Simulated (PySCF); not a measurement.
Metal–ligand bonds in Zn(OCH3)1–Y. Isolated molecules, 0 K electronic values unless said otherwise. One relaxed conformer stands for each flexible species; it need not be the lowest. Multiplicities are imposed; where one is given, others were not computed. Strings in code marks are SMILES.

These are TPSSh-D3(BJ)/def2-TZVP // BP86-D3(BJ)/def2-SVP in PySCF values and carry that method's errors. 

A: Y = Cl ([Zn(OCH3)(Cl)])
B: Y = F ([Zn(OCH3)(F)])
C: Y = OCH3
D: Y = NH2 ([Zn(OCH3)(NH2)])
E: Y = OH ([Zn(OCH3)(OH)])
F: ligand removed as a radical ([Zn(OCH3)])

Problem. A design calls for the highest charge on the central atom (Mulliken) in this set. Which member fits?

Solution. B (0.73 e); next is A (0.59 e).
